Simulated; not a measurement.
Input file for the program: R-revPBE/def2-TZVPPD on BF3 (SMILES FB(F)F). Files ending in .json are basis or fitting sets from the Basis Set Exchange.

Input:
```yaml
crystal:
  periodic: [false, false, false]
  atoms:
    - {symbol: F, position_ang: [-1.12754800, -0.83537892, 0.69297262]}
    - {symbol: B, position_ang: [-0.00733229, -0.08964472, 0.96186176]}
    - {symbol: F, position_ang: [0.00315175, 1.14889885, 0.37091927]}
    - {symbol: F, position_ang: [1.17295726, -0.78058983, 0.84861568]}
basis:
  gaussian:
    orbitals: def2-TZVPPD.json
hamiltonian:
  xc: {name: revPBE}
scf: {lower_state_search: off}
```

The head of its log:

```
WARN dft: RAYON_NUM_THREADS=2 ignored (pool sized by the plan → 2); use --threads N
Functional definition: revPBE
these checks for a lower state are left out or cut short: stability, starts, cluster_reference, orbital_swaps, neighbouring_geometries, increment
integrals: 0.05 GiB planned
756 factors; their error is unknown
mean field: 0.47 GiB planned
mean field evaluation 1: about -8828.3349 eV, gradient 5.1e1 eV
mean field evaluation 2: about -8817.0935 eV, gradient 1.0e2 eV
```

Question: Give the final energy of this run.

Answer: -324.5630 hartree.
